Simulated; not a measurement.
Species: boron atom, B, net charge 0, doublet state.

Basis-set convergence of Hartree-Fock and CCSD(T) correlation energies (hartree) with the program. Valence correlation only, unless marked. UHF or UKS for open shells. Spin-orbit coupling is left out. Non-relativistic.

```csv
basis,functions,E(HF),"E(corr, CCSD(T))"
aug-cc-pVDZ,23,-24.53057,-0.06053
aug-cc-pVTZ,46,-24.53217,-0.06628
aug-cc-pVQZ,80,-24.53298,-0.06796
```

Extrapolating the two largest sets (X = 3 and 4) as X^-3: E(corr) = (64·(-0.06796) - 27·(-0.06628))/37 = -0.0692 Eh, an estimate of the basis-set limit. The largest set recovers 98.2 % of it, the smallest 87.5 %.
